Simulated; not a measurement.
Reaction (substitution at a C–O bond): `C#CO` + `CNCN` → `C#CN(C)CN` + H₂O

Calculated with an electronic-structure code (gas phase, PBE0-D4/def2-TZVP geometries, no zero-point term in ΔE). CCSD(T)/CBS adds triple-zeta CCSD(T) − MP2 to the extrapolated MP2 energy (def2 sets, frozen cores). This one scheme is used for every species. DFT in def2-TZVPP. B3LYP here is the variant with VWN-RPA as its local correlation; programs differ in this. Each species was taken in one conformer, which may not be the lowest.

```csv
level,ΔE (kJ/mol),difference from CCSD(T)/CBS
PBE-D4,-59.9,8.1
r2SCAN-D4,-62.2,5.8
PBE0-D4,-61.3,6.7
B3LYP-D4,-62.1,5.9
r2SCAN,-60.4,7.6
B3LYP,-53.7,14.3
MP2/def2-TZVPP,-74.3,-6.3
SCS-MP2/def2-TZVPP,-67.5,0.5
HF/CBS(def2),-51.8,16.2
CCSD/CBS(def2),-65.2,2.8
CCSD(T)/CBS,-68.0,0
```

Largest T1 diagnostic among the species: 0.013.

The D4 term adds −8.3 kJ/mol with B3LYP and −4.9 kJ/mol with PBE0; it sums over pairs of atoms, weighted by their polarisabilities, and B3LYP, whose exchange is more repulsive, gets the larger term. In def2-TZVPP, CCSD(T) changes the Hartree–Fock value by −13.1 kJ/mol (the triples alone add −2.7 kJ/mol) and MP2 changes it by −23.0 kJ/mol.

CCSD(T)/CBS has its own doubt, a few kJ/mol and more with outer-core shells, so smaller differences from it don't rank the levels.

Wall-clock times of runs on species here (3 to 14 atoms): PBE-D4/def2-TZVPP single point (4 runs), 0.25 to 3.9 s each; CCSD(T)/def2-TZVPP single point (4 runs), 0.3 s to 16 min each. They ran on 2 to 4 threads of Arm Neoverse V1 or Arm Neoverse V2 (where recorded). Some hosts were shared, so the times are rough. The program was a development build.
